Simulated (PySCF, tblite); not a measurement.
# C3H5NS: protonation

What do calculations give for the protonation of C3H5NS (`CSCC#N`)?

Computed with tblite 0.8.0 and PySCF 2.14.0 and routines of our own; the level stands in each step. Atoms count from 0.

## 1. The system as given

10 atoms, charge 0, multiplicity 1; geometry from: start built from the parent or by distance geometry.

## 2. Geometry optimisation with GFN2-xTB

Job settings and geometry (Å):

```
{"job": {"kind": "relax", "xc": "GFN2-xTB", "basis": "xTB"}, "charge": 0, "multiplicity": 1}
C      1.522700     0.409000    -0.236600
S      0.621200    -0.514200     1.025300
C     -0.937300    -0.799200     0.190900
C     -1.689800     0.459000    -0.138400
N     -2.268200     1.412400    -0.371600
H      1.025000     1.387000    -0.398000
H      1.526300    -0.139000    -1.180900
H      2.548900     0.591000     0.097600
H     -0.752100    -1.365400    -0.729800
H     -1.578800    -1.431300     0.837300
```

Run with:

```bash
OMP_NUM_THREADS=1 python redox_run.py task.json out
```

This one command runs all jobs of the session in turn.

Standard output:

```text
step      E/eV     max force
  0    -410.35440    2.151
  1    -410.39474    3.613
  2    -410.44819    0.798
  3    -410.46099    0.228
  4    -410.46436    0.241
  5    -410.47149    0.130
  6    -410.47250    0.096
  7    -410.47364    0.092
  8    -410.47423    0.087
  9    -410.47500    0.079
 10    -410.47566    0.079
 11    -410.47639    0.101
 12    -410.47694    0.090
 13    -410.47736    0.058
 14    -410.47774    0.059
 15    -410.47815    0.060
 16    -410.47852    0.060
 17    -410.47881    0.074
 18    -410.47906    0.065
 19    -410.47931    0.046
 20    -410.47951    0.038
 21    -410.47966    0.033
 22    -410.47979    0.047
 23    -410.47996    0.062
 24    -410.48025    0.073
 25    -410.48061    0.081
 26    -410.48090    0.056
 27    -410.48110    0.045
 28    -410.48126    0.046
 29    -410.48142    0.050
 30    -410.48158    0.047
 31    -410.48170    0.031
 32    -410.48180    0.034
 33    -410.48193    0.038
 34    -410.48208    0.047
 35    -410.48221    0.035
 36    -410.48229    0.025
 37    -410.48235    0.028
 38    -410.48242    0.038
 39    -410.48250    0.042
 40    -410.48257    0.025
 41    -410.48261    0.017
 42    -410.48266    0.028
 43    -410.48274    0.046
 44    -410.48283    0.051
 45    -410.48292    0.034
 46    -410.48298    0.020
 47    -410.48302    0.020
 48    -410.48307    0.036
 49    -410.48314    0.038
 50    -410.48318    0.020
 51    -410.48319    0.008
```

Step by step: (not every step is listed)

| step | energy from step 0 (eV) | largest force (eV/Å) |
| --- | --- | --- |
| 0 | 0.0000 | 2.1510 |
| 1 | -0.0403 | 3.6130 |
| 2 | -0.0938 | 0.7979 |
| 3 | -0.1066 | 0.2282 |
| 4 | -0.1100 | 0.2409 |
| 5 | -0.1171 | 0.1299 |
| 6 | -0.1181 | 0.0961 |
| 7 | -0.1192 | 0.0915 |
| 8 | -0.1198 | 0.0865 |
| 11 | -0.1220 | 0.1010 |
| 14 | -0.1233 | 0.0590 |
| 17 | -0.1244 | 0.0736 |
| 20 | -0.1251 | 0.0380 |
| 23 | -0.1256 | 0.0623 |
| 26 | -0.1265 | 0.0565 |
| 29 | -0.1270 | 0.0505 |
| 32 | -0.1274 | 0.0337 |
| 35 | -0.1278 | 0.0350 |
| 38 | -0.1280 | 0.0385 |
| 41 | -0.1282 | 0.0168 |
| 44 | -0.1284 | 0.0511 |
| 46 | -0.1286 | 0.0205 |
| 47 | -0.1286 | 0.0199 |
| 48 | -0.1287 | 0.0364 |
| 49 | -0.1287 | 0.0377 |
| 50 | -0.1288 | 0.0204 |
| 51 | -0.1288 | 0.0082 |

Close pairs (by a distance rule), those that changed most:

| bond | before (Å) | after (Å) | change (Å) |
| --- | --- | --- | --- |
| C2–C3 | 1.503 | 1.433 | -0.070 |
| S1–C2 | 1.791 | 1.838 | +0.048 |
| C0–H5 | 1.109 | 1.086 | -0.023 |
| C2–H9 | 1.109 | 1.090 | -0.018 |
| C0–H7 | 1.094 | 1.085 | -0.009 |
| C0–S1 | 1.805 | 1.813 | +0.009 |
| C0–H6 | 1.092 | 1.087 | -0.005 |
| C2–H8 | 1.097 | 1.092 | -0.004 |

The final coordinates are the input of the step that follows.

## 3. Harmonic vibrations with GFN2-xTB

Job settings and geometry (Å):

```
{"job": {"kind": "ir", "xc": "GFN2-xTB", "basis": "xTB"}, "charge": 0, "multiplicity": 1}
C      1.472260     0.432932    -0.257984
S      0.629025    -0.537491     1.020930
C     -0.973341    -0.824090     0.166722
C     -1.612943     0.427245    -0.113823
N     -2.069025     1.451291    -0.339012
H      0.912475     1.343676    -0.451660
H      1.572493    -0.159600    -1.163675
H      2.453058     0.674378     0.138212
H     -0.788073    -1.379843    -0.755271
H     -1.578163    -1.419190     0.851445
```

Standard output:

```text
mode    cm-1     km/mol
  1      73.3     12.10
  2     136.4      5.11
  3     163.6      4.49
  4     250.5      0.86
  5     372.3      1.88
  6     494.7      1.48
  7     698.1      3.37
  8     735.4     13.90
  9     824.1      6.45
 10     951.8      0.57
 11     962.2     15.51
 12     993.6      8.76
 13    1082.9      5.82
 14    1177.8      4.02
 15    1321.4      1.05
 16    1379.4      8.73
 17    1445.7      6.50
 18    1447.9      8.41
 19    2402.4    178.07
 20    2951.7      3.37
 21    2994.3      0.43
 22    3020.7      8.04
 23    3032.1      3.77
 24    3064.9      2.44
ZPE 191.265  H(298)-E 210.660  G(298)-E 112.029 kJ/mol  S 330.81 J/(mol K)
```

The strongest bands and the atoms that carry them (share of the mass-weighted mode):

| cm⁻¹ | km/mol | atoms |
| --- | --- | --- |
| 73 | 12.1 | C0 30 %, N4 22 %, C2 11 %, H6 10 % |
| 735 | 13.9 | C0 49 %, S1 32 % |
| 962 | 15.5 | H7 38 %, C0 14 %, H6 14 %, H5 13 % |
| 994 | 8.8 | C2 42 %, N4 22 %, H9 17 % |
| 1379 | 8.7 | H9 45 %, H8 45 %, C2 10 % |
| 1448 | 8.4 | H7 44 %, H5 39 %, H6 12 % |
| 2402 | 178.1 | C3 60 %, N4 39 % |
| 3021 | 8.0 | H6 90 % |

## 4. Relaxing the molecule at PBE0-D3(BJ)/def2-SVP

Settings changed since step 3:

```diff
@@ -1,2 +1,2 @@
-{"job": {"kind": "ir", "xc": "GFN2-xTB", "basis": "xTB"}, "charge": 0, "multiplicity": 1}
+{"job": {"xc": "PBE0", "basis": "def2-SVP", "d3": "d3bj", "grid": 1, "kind": "geom"}, "charge": 0, "multiplicity": 1}
 C      1.472260     0.432932    -0.257984
```

Standard output:

```text
step   0  E = -569.65293042  max force = 0.033239
step   1  E = -569.65483209  max force = 0.003951
step   2  E = -569.65488970  max force = 0.001041
step   3  E = -569.65490115  max force = 0.000302
optimisation converged
```

Run time: 13 s. Hardware: 1 thread of Arm Neoverse V1, shared host.

Along the way:

| step | energy from step 0 (eV) | largest force component (eV/Å) |
| --- | --- | --- |
| 0 | 0.0000 | 1.7092 |
| 1 | -0.0517 | 0.2032 |
| 2 | -0.0533 | 0.0535 |
| 3 | -0.0536 | 0.0155 |

Close pairs (by a distance rule), those that changed most:

| bond | before (Å) | after (Å) | change (Å) |
| --- | --- | --- | --- |
| C2–C3 | 1.433 | 1.456 | +0.023 |
| S1–C2 | 1.838 | 1.817 | -0.021 |
| C3–N4 | 1.143 | 1.158 | +0.014 |
| C0–H5 | 1.086 | 1.100 | +0.014 |
| C0–H7 | 1.085 | 1.099 | +0.014 |
| C0–H6 | 1.087 | 1.100 | +0.013 |
| C2–H9 | 1.090 | 1.101 | +0.010 |
| C2–H8 | 1.092 | 1.102 | +0.010 |

The next job starts from the end point, and lists it.

| at the end point | value |
| --- | --- |
| point group (found at 0.08 Å tolerance) | C1 |
| rotational constants (GHz, main isotopes) | 7.742, 2.602, 2.160 |
| dipole moment (D) | 3.08 |

## 5. Harmonic vibrations (C₃H₅NS): PBE0-D3(BJ)/def2-SVP

Job settings and geometry (Å):

```
{"job": {"xc": "PBE0", "basis": "def2-SVP", "d3": "d3bj", "grid": 2, "kind": "hessian"}, "charge": 0, "multiplicity": 1}
C      1.499365     0.376619    -0.256583
S      0.622339    -0.555660     1.014534
C     -0.975403    -0.778878     0.177583
C     -1.649074     0.481073    -0.100943
N     -2.136073     1.504217    -0.338146
H      0.986807     1.324559    -0.478204
H      1.622608    -0.211571    -1.178237
H      2.492681     0.601465     0.155589
H     -0.850932    -1.344005    -0.760532
H     -1.593938    -1.388688     0.853463
```

Standard output:

```text
coarse grid: 9048 points
cycle   1  E = -569.5498117009  dE =  4.182e-01  |g| = 4.220e-01  |ddm| = 3.389e+00
cycle   2  E = -569.3808804321  dE =  1.689e-01  |g| = 9.640e-01  |ddm| = 1.283e+00
cycle   3  E = -569.5959753540  dE = -2.151e-01  |g| = 5.816e-02  |ddm| = 7.831e-01
cycle   4  E = -569.5967418136  dE = -7.665e-04  |g| = 2.651e-02  |ddm| = 1.187e-01
cycle   5  E = -569.5969005586  dE = -1.587e-04  |g| = 8.083e-03  |ddm| = 3.534e-02
cycle   6  E = -569.5969187944  dE = -1.824e-05  |g| = 1.307e-03  |ddm| = 1.210e-02
cycle   7  E = -569.5969192174  dE = -4.230e-07  |g| = 3.132e-04  |ddm| = 1.975e-03
final grid: 83224 points
cycle   8  E = -569.6549033908  dE = -1.120e-05  |g| = 7.127e-03  |ddm| = 2.333e-02
cycle   9  E = -569.6548970696  dE =  6.321e-06  |g| = 8.614e-03  |ddm| = 1.664e-02
cycle  10  E = -569.6549167174  dE = -1.965e-05  |g| = 3.525e-04  |ddm| = 9.672e-03
cycle  11  E = -569.6549167541  dE = -3.670e-08  |g| = 7.833e-05  |ddm| = 6.223e-04
cycle  12  E = -569.6549167549  dE = -7.215e-10  |g| = 6.036e-05  |ddm| = 1.264e-04
cycle  13  E = -569.6549167556  dE = -7.175e-10  |g| = 2.326e-05  |ddm| = 5.425e-05
cycle  14  E = -569.6549167557  dE = -1.172e-10  |g| = 3.986e-06  |ddm| = 2.709e-05
cycle  15  E = -569.6549167557  dE = -4.434e-12  |g| = 9.039e-07  |ddm| = 6.191e-06
converged SCF energy = -569.6549167557

mode    cm-1
  1      85.6
  2     162.0
  3     194.6
  4     276.6
  5     383.1
  6     518.5
  7     721.6
  8     765.0
  9     847.8
 10     969.1
 11     972.6
 12    1003.0
 13    1189.9
 14    1245.0
 15    1338.3
 16    1411.3
 17    1437.9
 18    1456.1
 19    2406.3
 20    3057.2
 21    3080.6
 22    3152.3
 23    3168.4
 24    3186.8
ZPE 197.561  H(298)-E 216.351  G(298)-E 118.998 kJ/mol  S 326.52 J/(mol K)
```

Wall time 1.9 min (1 thread of Arm Neoverse V1, shared host); peak memory 1.5 GiB.

Zero-point energy 197.56 kJ/mol (xTB gave 191.26).

## 6. Single point (C₃H₅NS): wB97X-D3(BJ)/def2-TZVP

Geometry: PBE0-D3(BJ)/def2-SVP.

Settings changed since step 5:

```diff
@@ -1,2 +1,2 @@
-{"job": {"xc": "PBE0", "basis": "def2-SVP", "d3": "d3bj", "grid": 2, "kind": "hessian"}, "charge": 0, "multiplicity": 1}
+{"job": {"kind": "sp", "xc": "wB97X", "basis": "def2-TZVP", "d3": "d3bj", "grid": 2}, "charge": 0, "multiplicity": 1}
 C      1.499365     0.376619    -0.256583
```

Standard output:

```text
coarse grid: 9048 points
cycle   1  E = -570.3390531570  dE =  5.580e-01  |g| = 5.578e-01  |ddm| = 2.420e+00
cycle   2  E = -570.2745892472  dE =  6.446e-02  |g| = 8.518e-01  |ddm| = 1.010e+00
cycle   3  E = -570.4236351898  dE = -1.490e-01  |g| = 5.146e-02  |ddm| = 5.678e-01
cycle   4  E = -570.4243069621  dE = -6.718e-04  |g| = 3.184e-02  |ddm| = 7.581e-02
cycle   5  E = -570.4245526556  dE = -2.457e-04  |g| = 5.537e-03  |ddm| = 3.004e-02
cycle   6  E = -570.4245658547  dE = -1.320e-05  |g| = 1.117e-03  |ddm| = 1.134e-02
cycle   7  E = -570.4245667336  dE = -8.789e-07  |g| = 3.665e-04  |ddm| = 3.910e-03
final grid: 83224 points
cycle   8  E = -570.4159736949  dE = -2.956e-05  |g| = 2.720e-03  |ddm| = 4.465e-02
cycle   9  E = -570.4159745078  dE = -8.129e-07  |g| = 2.152e-03  |ddm| = 3.966e-03
cycle  10  E = -570.4159754489  dE = -9.411e-07  |g| = 4.447e-04  |ddm| = 1.418e-03
cycle  11  E = -570.4159754764  dE = -2.748e-08  |g| = 3.252e-04  |ddm| = 4.916e-04
cycle  12  E = -570.4159754989  dE = -2.252e-08  |g| = 3.006e-05  |ddm| = 2.531e-04
cycle  13  E = -570.4159754995  dE = -5.531e-10  |g| = 1.196e-05  |ddm| = 7.448e-05
converged SCF energy = -570.4159754995
```

Run time: 12 s. Hardware: 1 thread of Arm Neoverse V1, shared host.

The fields below are evaluated on a grid from the run's orbitals.

Frontier orbitals at wB97X/def2-TZVP, with the share of their density that lies nearest to each atom:

| orbital | energy (eV) | lies on |
| --- | --- | --- |
| HOMO | -9.56 | S1 80 % |
| LUMO | 1.96 | S1 36 %; N4 17 %; C3 16 % |

ELF in a plane through or near 5 of the atoms.

Values, 10 rows by 14 columns:
```
0.00 0.00 0.00 0.00 0.00 0.00 0.00 0.00 0.00 0.00 0.00 0.00 0.00 0.00
0.00 0.00 0.00 0.00 0.00 0.00 0.00 0.01 0.24 0.68 0.49 0.03 0.00 0.00
0.00 0.00 0.00 0.00 0.02 0.13 0.00 0.08 0.70 0.95 0.91 0.44 0.01 0.00
0.00 0.00 0.00 0.03 0.81 1.00 0.71 0.09 0.74 0.40 0.71 0.31 0.02 0.00
0.00 0.00 0.18 0.58 0.61 0.97 0.63 0.04 0.59 0.31 0.68 0.23 0.00 0.00
0.00 0.00 0.56 0.92 0.75 0.35 0.62 0.52 0.29 0.59 0.15 0.01 0.00 0.00
0.00 0.00 0.02 0.16 0.11 0.39 0.71 0.63 0.48 0.95 0.94 0.22 0.00 0.00
0.00 0.00 0.00 0.00 0.03 0.62 0.88 0.43 0.03 0.47 0.60 0.02 0.00 0.00
0.00 0.00 0.00 0.00 0.00 0.08 0.25 0.10 0.00 0.00 0.00 0.00 0.00 0.00
0.00 0.00 0.00 0.00 0.00 0.00 0.00 0.00 0.00 0.00 0.00 0.00 0.00 0.00
```
The map spans 10.2 Å across and 9.1 Å up, centred on the molecule. Atoms in the plane (x, y in Å): C0 (-1.6, 0.1), C2 (1.1, -0.6), C3 (1.5, 0.8), N4 (1.8, 1.9), H5 (-1.3, 1.1).

log10 of the density (e/Å³) in the same plane.

Ten even steps from ' ' (-4.0) to '@' (1.2):
```
                                                        
                              ....::::::::..            
                          ..::----========--::..        
                ..........::--====++****++==--::..      
            ....::::--::::----++**######**++==--::      
          ..::::--========--==++**%%@@%%##**==--::      
        ..::--==++******++==++**##%%%%%%##**==--::..    
      ..::--==++**##%%##**++++**##%%%%%%##**==--::..    
    ..::--==++**####%%##**++++**##@@@@##**++==--::      
    ..----++**####%%%%##**++****##%%####**++--::..      
    ..----++**####%%%%####**####%%%%##**++==--::..      
    ..::--==++****##############%%@@####++==--::..      
      ..::--====++++**##################**++--::..      
        ..::----====++******************++==--..        
            ..::----==++++++++============--::..        
              ..::----========----------::::..          
                ..::::--------::::........              
                  ....::::::......                      
                                                        
                                                        
```
The map spans 10.2 Å across and 9.1 Å up, centred on the molecule. Atoms in the plane (x, y in Å): C0 (-1.6, 0.1), C2 (1.1, -0.6), C3 (1.5, 0.8), N4 (1.8, 1.9), H5 (-1.3, 1.1).

On the surface of density 0.002 e/bohr³ the electrostatic potential runs from -1.68 V near N4 to 1.59 V near H9.

## 7. Optimising the geometry with GFN2-xTB

This step treats C₃H₆NS+, `CSCC#[NH+]`.

Job settings and geometry (Å):

```
{"job": {"kind": "relax", "xc": "GFN2-xTB", "basis": "xTB"}, "charge": 1, "multiplicity": 1}
C      1.515600     0.370500    -0.261900
S      0.611600    -0.547000     0.991500
C     -0.958000    -0.786500     0.180800
C     -1.651600     0.495700    -0.121500
N     -2.139300     1.500400    -0.326800
H      0.975800     1.322800    -0.487000
H      1.623000    -0.205700    -1.189200
H      2.504100     0.610500     0.160600
H     -0.841900    -1.350800    -0.761800
H     -1.603300    -1.391400     0.858800
H     -2.709400     2.369600    -0.416500
```

Standard output:

```text
step      E/eV     max force
  0    -411.64808    4.456
  1    -411.49228    9.109
  2    -411.88590    1.345
  3    -411.92180    0.816
  4    -411.93630    0.471
  5    -411.94556    0.302
  6    -411.95447    0.363
  7    -411.96460    0.288
  8    -411.97025    0.274
  9    -411.97595    0.268
 10    -411.98406    0.351
 11    -411.99428    0.405
 12    -412.00521    0.342
 13    -412.01576    0.302
 14    -412.02392    0.288
 15    -412.02997    0.254
 16    -412.03434    0.168
 17    -412.03709    0.165
 18    -412.03968    0.151
 19    -412.04252    0.189
 20    -412.04511    0.199
 21    -412.04752    0.150
 22    -412.05002    0.163
 23    -412.05281    0.149
 24    -412.05554    0.137
 25    -412.05751    0.108
 26    -412.05922    0.151
 27    -412.06186    0.215
 28    -412.06547    0.233
 29    -412.06873    0.182
 30    -412.07048    0.172
 31    -412.07051    0.155
 32    -412.07154    0.047
 33    -412.07179    0.048
 34    -412.07220    0.057
 35    -412.07276    0.059
 36    -412.07329    0.058
 37    -412.07392    0.067
 38    -412.07453    0.056
 39    -412.07507    0.072
 40    -412.07558    0.073
 41    -412.07605    0.060
 42    -412.07638    0.097
 43    -412.07670    0.053
 44    -412.07709    0.075
 45    -412.07765    0.082
 46    -412.07815    0.082
 47    -412.07852    0.081
 48    -412.07878    0.043
 49    -412.07905    0.067
 50    -412.07942    0.073
 51    -412.08000    0.097
 52    -412.08071    0.120
 53    -412.08146    0.089
 54    -412.08227    0.088
 55    -412.08331    0.101
 56    -412.08456    0.116
 57    -412.08574    0.112
 58    -412.08584    0.139
 59    -412.08687    0.054
 60    -412.08722    0.058
 61    -412.08843    0.078
 62    -412.08905    0.107
 63    -412.09007    0.097
 64    -412.09052    0.080
 65    -412.09089    0.069
 66    -412.09127    0.060
 67    -412.09164    0.068
 68    -412.09190    0.056
 69    -412.09231    0.069
 70    -412.09264    0.052
 71    -412.09290    0.044
 72    -412.09309    0.042
 73    -412.09328    0.043
 74    -412.09346    0.040
 75    -412.09356    0.023
 76    -412.09360    0.022
 77    -412.09362    0.018
 78    -412.09364    0.017
 79    -412.09370    0.017
 80    -412.09373    0.014
 81    -412.09375    0.014
 82    -412.09376    0.014
 83    -412.09379    0.013
 84    -412.09381    0.015
 85    -412.09383    0.013
 86    -412.09385    0.011
 87    -412.09386    0.011
 88    -412.09387    0.013
 89    -412.09390    0.016
 90    -412.09395    0.021
 91    -412.09402    0.024
 92    -412.09412    0.028
 93    -412.09423    0.033
 94    -412.09439    0.035
 95    -412.09461    0.041
 96    -412.09486    0.052
 97    -412.09506    0.027
 98    -412.09512    0.028
 99    -412.09515    0.009
```

The steps of the relaxation: (not every step is listed) (the energy doesn't fall at every step)

| step | energy from step 0 (eV) | largest force (eV/Å) |
| --- | --- | --- |
| 0 | 0.0000 | 4.4563 |
| 1 | 0.1558 | 9.1085 |
| 2 | -0.2378 | 1.3451 |
| 3 | -0.2737 | 0.8156 |
| 4 | -0.2882 | 0.4709 |
| 5 | -0.2975 | 0.3020 |
| 6 | -0.3064 | 0.3627 |
| 7 | -0.3165 | 0.2879 |
| 8 | -0.3222 | 0.2738 |
| 16 | -0.3863 | 0.1683 |
| 24 | -0.4075 | 0.1373 |
| 32 | -0.4235 | 0.0469 |
| 40 | -0.4275 | 0.0726 |
| 48 | -0.4307 | 0.0432 |
| 56 | -0.4365 | 0.1162 |
| 64 | -0.4424 | 0.0803 |
| 72 | -0.4450 | 0.0419 |
| 80 | -0.4457 | 0.0141 |
| 88 | -0.4458 | 0.0135 |
| 94 | -0.4463 | 0.0348 |
| 95 | -0.4465 | 0.0412 |
| 96 | -0.4468 | 0.0520 |
| 97 | -0.4470 | 0.0272 |
| 98 | -0.4470 | 0.0276 |
| 99 | -0.4471 | 0.0086 |

Close pairs (by a distance rule), those that changed most:

| bond | before (Å) | after (Å) | change (Å) |
| --- | --- | --- | --- |
| C2–C3 | 1.489 | 1.402 | -0.087 |
| S1–C2 | 1.783 | 1.860 | +0.078 |
| C3–N4 | 1.136 | 1.175 | +0.040 |
| N4–H10 | 1.043 | 1.006 | -0.038 |
| C0–H5 | 1.118 | 1.086 | -0.032 |
| C2–H9 | 1.114 | 1.089 | -0.025 |
| C2–H8 | 1.105 | 1.088 | -0.017 |
| C0–S1 | 1.797 | 1.812 | +0.015 |

The final coordinates are the input of the step that follows.

## 8. Infrared spectrum with GFN2-xTB

Job settings and geometry (Å):

```
{"job": {"kind": "ir", "xc": "GFN2-xTB", "basis": "xTB"}, "charge": 1, "multiplicity": 1}
C      1.449326     0.399223    -0.297665
S      0.260781    -0.003041     1.009295
C     -1.061564    -0.854399     0.015550
C     -1.588886     0.444319    -0.018239
N     -2.223087     1.415357    -0.207462
H      1.003164     1.046612    -1.046406
H      1.822637    -0.518709    -0.743119
H      2.267416     0.921931     0.192082
H     -0.722389    -1.287270    -0.923285
H     -1.626865    -1.567643     0.614408
H     -2.253770     2.391612     0.031792
```

Standard output:

```text
mode    cm-1     km/mol
  1      75.7    104.26
  2     113.4     49.88
  3     154.7     84.11
  4     246.1      5.74
  5     328.3     32.32
  6     375.9      1.63
  7     635.7    109.47
  8     647.9     30.47
  9     685.7    446.13
 10     716.6     23.04
 11     782.9      2.19
 12     937.3      3.40
 13     951.3      6.69
 14     974.3      6.23
 15    1016.6     39.36
 16    1085.6      3.41
 17    1311.6     61.43
 18    1321.8      2.51
 19    1410.3     12.35
 20    1423.1     20.05
 21    2215.1    581.58
 22    2991.3     52.75
 23    2998.4     34.03
 24    3039.2      2.80
 25    3050.5      8.02
 26    3051.8      2.18
 27    3451.3    296.84
ZPE 215.283  H(298)-E 236.098  G(298)-E 135.304 kJ/mol  S 338.06 J/(mol K)
```

The strongest bands and the atoms that carry them (share of the mass-weighted mode):

| cm⁻¹ | km/mol | atoms |
| --- | --- | --- |
| 76 | 104.3 | C3 26 %, N4 19 %, C0 18 % |
| 155 | 84.1 | H7 26 %, H5 19 %, S1 19 %, H6 16 % |
| 636 | 109.5 | H10 61 %, C2 11 % |
| 686 | 446.1 | H10 80 %, N4 16 % |
| 1312 | 61.4 | H9 43 %, H8 41 %, C2 14 % |
| 2215 | 581.6 | C3 64 %, N4 30 % |
| 2991 | 52.8 | H9 85 % |
| 3451 | 296.8 | H10 92 % |

(Part 1 of 3 ends here.)
